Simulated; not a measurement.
Input for the program: R-r2SCAN/def2-TZVPPD on C2H6S (SMILES CSC) with ghost functions, monomers drawn apart or pushed together. Files ending in .json are basis or fitting sets from the Basis Set Exchange.

Input:
```yaml
crystal:
  periodic: [false, false, false]
  atoms:
    - {symbol: C, position_ang: [1.51765625, -0.58347492, 2.46920295]}
    - {symbol: S, position_ang: [-0.25532713, -0.31774851, 2.26430979]}
    - {symbol: C, position_ang: [-0.53153978, 0.95644747, 3.51178596]}
    - {symbol: H, position_ang: [1.72089675, -0.99817201, 3.45491519]}
    - {symbol: H, position_ang: [1.81899484, -1.29198628, 1.70066665]}
    - {symbol: H, position_ang: [2.04347162, 0.35843373, 2.32193889]}
    - {symbol: H, position_ang: [-0.34306726, 0.55274560, 4.50496787]}
    - {symbol: H, position_ang: [-1.57344916, 1.25746503, 3.42660357]}
    - {symbol: H, position_ang: [0.11180047, 1.81005339, 3.30482982]}
basis:
  gaussian:
    orbitals: def2-TZVPPD.json
    ghost_atoms:
      - {symbol: B, position_ang: [-0.32926278, 0.60267203, 0.75954861]}
      - {symbol: H, position_ang: [0.00165623, -0.22085688, -0.05593228]}
      - {symbol: H, position_ang: [-1.49506387, 0.90385229, 0.70558004]}
      - {symbol: H, position_ang: [0.43342644, 1.52902770, 0.89040317]}
hamiltonian:
  xc: {name: r2SCAN}
scf: {lower_state_search: off}
```

### Question
What total energy does the run end on?

### Answer
-477.9757 hartree.

### Question
How many basis functions does it have, and what does it roughly cost on one machine?

### Answer
315 functions; very roughly 6 core-seconds.
